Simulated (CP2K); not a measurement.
# Si2H6 (SMILES [SiH3][SiH3]): B3LYP/6-31G(d) (spherical functions)

Aim: the energy change on altering one bond length of Si2H6 at B3LYP/6-31G* (spherical functions), from 2 runs. 

The calculation is run with CP2K 2026.2.

2 further runs of the same task are left out: 2 that didn't finish.

## Step 1: Starting point

Si2H6: 8 atoms, total charge 0, spin state singlet. SMILES: `[SiH3][SiH3]`. The coordinates come from a PBE0-D4/def2-TZVP relaxation.

Bond lengths: Si1–Si2 2.338 Å, Si1–H3 1.488 Å, Si1–H4 1.488 Å, Si1–H5 1.488 Å, Si2–H6 1.488 Å, Si2–H7 1.488 Å, Si2–H8 1.488 Å. Some angles: Si1–Si2–H6 110.3°, Si1–Si2–H7 110.3°, Si1–Si2–H8 110.3°, Si2–Si1–H3 110.3°, Si2–Si1–H4 110.3°, Si2–Si1–H5 110.3°, H6–Si2–H7 108.7°, H6–Si2–H8 108.7°, H7–Si2–H8 108.7°, H3–Si1–H4 108.7°.

## Step 2: The energy at B3LYP/6-31G(d) (spherical functions)

File molecule.inp:

```
&GLOBAL
 PROJECT molecule
 RUN_TYPE ENERGY
 PRINT_LEVEL MEDIUM
&END GLOBAL

&FORCE_EVAL
 METHOD Quickstep
 &DFT
  BASIS_SET_FILE_NAME ./6_31gs.basis
  POTENTIAL_FILE_NAME POTENTIAL
  &QS
   METHOD GAPW
   EPS_DEFAULT 1.0E-10
  &END QS
  &MGRID
   CUTOFF 280
   REL_CUTOFF 50
   NGRIDS 4
  &END MGRID
  # no periodic images
  &POISSON
   PERIODIC NONE
   POISSON_SOLVER MULTIPOLE
  &END POISSON
  # SCF settings
  &SCF
   SCF_GUESS ATOMIC
   EPS_SCF 1.0E-06
   MAX_SCF 30
   &OT
    MINIMIZER DIIS
    PRECONDITIONER FULL_ALL
   &END OT
   &OUTER_SCF
    EPS_SCF 1.0E-06
    MAX_SCF 8
   &END OUTER_SCF
  &END SCF
  &XC
   &XC_FUNCTIONAL
    &HYB_GGA_XC_B3LYP
    &END HYB_GGA_XC_B3LYP
   &END XC_FUNCTIONAL
   # exact exchange
   &HF
    FRACTION 0.2
    &SCREENING
     EPS_SCHWARZ 1.0E-10
    &END SCREENING
    &MEMORY
     MAX_MEMORY 1050
    &END MEMORY
   &END HF
  &END XC
  # extra output
  &PRINT
   &MOMENTS
    PERIODIC F
    REFERENCE COM
    MAX_MOMENT 1
   &END MOMENTS
   &MO_CUBES
    NLUMO 5
    NHOMO -1
    WRITE_CUBE F
   &END MO_CUBES
   &LOWDIN ON
   &END LOWDIN
   &HIRSHFELD OFF
   &END HIRSHFELD
   &MO_MOLDEN ON
    NDIGITS 8
    NLUMO 5
   &END MO_MOLDEN
  &END PRINT
 &END DFT
 # atoms, cell and kinds
 &SUBSYS
  # vacuum box
  &CELL
   ABC 9.4 10.3 10.6
   PERIODIC NONE
  &END CELL
  &COORD
   Si    -0.340500     0.490200    -1.004900
   Si     0.363500    -0.504400     0.991000
   H      0.833900     0.948200    -1.794900
   H     -1.112900    -0.483900    -1.821900
   H     -1.208000     1.664100    -0.717900
   H      1.139000     0.468600     1.806300
   H      1.228100    -1.680500     0.704000
   H     -0.811000    -0.959200     1.782600
  &END COORD
  &TOPOLOGY
   &CENTER_COORDINATES
   &END CENTER_COORDINATES
  &END TOPOLOGY
  &KIND Si
   BASIS_SET 6-31Gs
   POTENTIAL ALL
   LEBEDEV_GRID 194
   RADIAL_GRID 100
  &END KIND
  &KIND H
   BASIS_SET 6-31Gs
   POTENTIAL ALL
   LEBEDEV_GRID 194
   RADIAL_GRID 100
  &END KIND
 &END SUBSYS
&END FORCE_EVAL
```

Command:

```sh
$ OMP_NUM_THREADS=1 cp2k.psmp -i molecule.inp -o molecule.out
```

The program printed:

```text
CP2K| version string:                                       CP2K version 2026.2
[...]
 GLOBAL| Method name                                                        CP2K
[...]
 GLOBAL| Run type                                                         ENERGY
[...]
 DFT| Spin restricted Kohn-Sham (RKS) calculation                            RKS
 DFT| Multiplicity                                                             1
[...]
 DFT| Charge                                                                   0
[...]
 FUNCTIONAL| HYB_GGA_XC_B3LYP:
[...]
 QS| Method:                                                                GAPW
[...]
 QS| Density cutoff [a.u.]:                                                140.0
[...]
 QS| Relative density cutoff [a.u.]:                                        25.0
[...]
                             - Atoms:                                          8
[...]
                             - Spherical basis functions:                     48
[...]
 Number of electrons:                                                         34
[...]
     1 OT DIIS     0.15E+00    2.9     0.39605298      -565.2516652151 -5.65E+02
[...]
     5 OT DIIS     0.15E+00    1.5     0.00000017      -582.5793639648 -1.22E-10
  *** SCF run converged in     5 steps ***
[...]
  Overlap energy of the core charge distribution:               0.00000017976547
  Self energy of the core charge distribution:               -259.78365824267144
  Core Hamiltonian energy:                                   -320.79617010443764
  Hartree energy:                                              71.80215849859077
  Exchange-correlation energy:                                -11.02527806695340
  Hartree-Fock Exchange energy:                                -8.56151621520537
[...]
                     Mulliken Population Analysis
 #  Atom  Element  Kind  Atomic population                           Net charge
       1     Si       1         13.840612                              0.159388
       2     Si       1         13.840613                              0.159387
       3     H        2          1.053267                             -0.053267
       4     H        2          1.053197                             -0.053197
       5     H        2          1.052926                             -0.052926
       6     H        2          1.053191                             -0.053191
       7     H        2          1.052935                             -0.052935
       8     H        2          1.053258                             -0.053258
 # Total charge                             34.000000                 -0.000000
[...]
  Dipole moment [Debye]
    X= -0.1161467E-03 Y=  0.1232107E-03 Z=  0.1397259E-03  Total=      0.0002195
[...]
 HOMO - LUMO gap [eV] :    8.688516
 ENERGY| Total FORCE_EVAL ( QS ) energy [hartree]           -582.579363964825916
[...]
```

It took 56 s on 1 thread of Arm Neoverse V1, shared host; peak memory 0.56 GiB.

## Step 3: The distorted shape

File gas.inp:

```
&global
    project_name gas
    run_type ENERGY
    print_level MEDIUM
&end global
&force_eval
    method Quickstep
    &dft
        basis_set_file_name ./6_31gs.basis
        potential_file_name POTENTIAL
        ! Quickstep
        &qs
            method GAPW
            eps_default 1.0E-10
        &end qs
        &mgrid
            cutoff 280
            rel_cutoff 50
            ngrids 4
        &end mgrid
        ! isolated system
        &poisson
            periodic NONE
            poisson_solver MULTIPOLE
        &end poisson
        &scf
            scf_guess ATOMIC
            eps_scf 1.0E-07
            max_scf 100
            added_mos 5
            &diagonalization
                algorithm STANDARD
            &end diagonalization
            &mixing
                method DIRECT_P_MIXING
                alpha 0.4
            &end mixing
        &end scf
        ! exchange and correlation
        &xc
            &xc_functional
                &hyb_gga_xc_b3lyp
                &end hyb_gga_xc_b3lyp
            &end xc_functional
            ! exact exchange
            &hf
                fraction 0.2
                &screening
                    eps_schwarz 1.0E-10
                &end screening
                &memory
                    max_memory 1050
                &end memory
            &end hf
        &end xc
        &print
            &moments
                periodic F
                reference COM
                max_moment 1
            &end moments
            &mo ON
                energies T
                occupation_numbers T
                ndigits 6
                &each
                    qs_scf 0
                &end each
                add_last NUMERIC
            &end mo
            &lowdin ON
            &end lowdin
            &hirshfeld OFF
            &end hirshfeld
        &end print
    &end dft
    &subsys
        &cell
            abc 9.7 10.7 10.6
            periodic NONE
        &end cell
        &coord
            Si    -0.080242     0.138019    -1.091003
            Si     0.623758    -0.856581     0.904897
            H      1.094158     0.596019    -1.881003
            H     -0.852642    -0.836081    -1.908003
            H     -1.208000     1.664100    -0.717900
            H      1.399258     0.116419     1.720197
            H      1.488358    -2.032681     0.617897
            H     -0.550742    -1.311381     1.696497
        &end coord
        &topology
            &center_coordinates
            &end center_coordinates
        &end topology
        &kind Si
            basis_set 6-31Gs
            potential ALL
            lebedev_grid 194
            radial_grid 100
        &end kind
        &kind H
            basis_set 6-31Gs
            potential ALL
            lebedev_grid 194
            radial_grid 100
        &end kind
    &end subsys
&end force_eval
```

Command:

```sh
$ OMP_NUM_THREADS=1 cp2k.psmp -i gas.inp > gas.out 2>&1
```

The program printed, cut to the lines that bear on the results:

```text
CP2K| version string:                                       CP2K version 2026.2
[...]
 GLOBAL| Method name                                                        CP2K
[...]
 GLOBAL| Run type                                                         ENERGY
[...]
 DFT| Spin restricted Kohn-Sham (RKS) calculation                            RKS
 DFT| Multiplicity                                                             1
[...]
 DFT| Charge                                                                   0
[...]
 FUNCTIONAL| HYB_GGA_XC_B3LYP:
[...]
 QS| Method:                                                                GAPW
[...]
 QS| Density cutoff [a.u.]:                                                140.0
[...]
 QS| Relative density cutoff [a.u.]:                                        25.0
[...]
                             - Atoms:                                          8
[...]
                             - Spherical basis functions:                     48
[...]
 Number of electrons:                                                         34
[...]
     1 P_Mix/Diag. 0.40E+00    2.9     0.33566325      -582.4586028392 -5.82E+02
[...]
    13 DIIS/Diag.  0.13E-06    1.5     0.00000008      -582.5435238928  2.27E-13
  *** SCF run converged in    13 steps ***
[...]
  Overlap energy of the core charge distribution:               0.00000014981023
  Self energy of the core charge distribution:               -259.78365824267144
  Core Hamiltonian energy:                                   -320.95741623483906
  Hartree energy:                                              71.96527096590307
  Exchange-correlation energy:                                -10.96583159016725
  Hartree-Fock Exchange energy:                                -8.54266159497764
[...]
                     Mulliken Population Analysis
 #  Atom  Element  Kind  Atomic population                           Net charge
       1     Si       1         13.844715                              0.155285
       2     Si       1         13.824125                              0.175875
       3     H        2          1.046086                             -0.046086
       4     H        2          1.046160                             -0.046160
[...]
  Dipole moment [Debye]
    X=  0.4564025E+00 Y= -0.6182574E+00 Z= -0.2813481E-01  Total=      0.7689844
 ENERGY| Total FORCE_EVAL ( QS ) energy [hartree]           -582.543523892776420
[...]
```

Run time: 22 s. Hardware: 1 thread of Arm Neoverse V1, shared host; peak memory 0.58 GiB.

## Step 4: What came out

At B3LYP/6-31G* (spherical functions):

```
                                                          quantity          value
                                         first shape: total energy  -582.57936 Eh
                                        first shape: dipole moment         0.00 D
                                          first shape: HOMO energy       -8.10 eV
                                          first shape: LUMO energy        0.59 eV
                                        first shape: HOMO–LUMO gap        8.69 eV
                                     distorted shape: total energy  -582.54352 Eh
                                    distorted shape: dipole moment         0.77 D
                                      distorted shape: HOMO energy       -8.05 eV
                                      distorted shape: LUMO energy       -0.61 eV
                                    distorted shape: HOMO–LUMO gap        7.44 eV
energy change with the Si1–H5 bond stretched from 1.488 to 1.934 Å       0.975 eV
```

What this shows: With the Si1–H5 bond stretched from 1.488 to 1.934 Å the energy rises by 0.98 eV (22.5 kcal/mol). The first shape isn't relaxed at this level, so the change isn't measured from a minimum.
